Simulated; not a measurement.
Tetradymite Bi2Te3 was calculated with RPBE (PAW).

Settings: plane-wave cutoff 520 eV, 10×10×10 k mesh, Fermi–Dirac smearing 0.01 eV, scalar-relativistic PAW data made under PBE.

Properties against volume:

Shape and atoms are relaxed at each volume.

| V (Å³/atom) | P (GPa) | direct gap at Γ (eV) | smallest gap on the k mesh (eV) | c (Å) |
|---|---|---|---|---|
| 43.663 | 0.09 | 1.206 | 0.900 | 37.661 |
| 44.573 | 0.05 | 1.205 | 0.905 | 38.411 |
| 45.483 | 0.00 | 1.204 | 0.907 | 39.141 |
| 46.392 | -0.01 | 1.204 | 0.909 | 39.891 |
| 47.302 | -0.04 | 1.204 | 0.913 | 40.653 |

The fundamental gap (0.91 eV at the equilibrium volume, with added k points) lies elsewhere than Γ–Γ.

Note: RPBE has no dispersion term and barely binds the layers of this crystal. The relaxation started at 33.8 Å³/atom and ended at 45.5 Å³/atom, mostly by moving the layers apart. All rows therefore describe nearly separate layers, far more widely spaced than in real Bi2Te3, and their gaps are not those of the real crystal under pressure.

Spin–orbit coupling is not included; with these elements it can move the gap by several tenths of an eV or more.
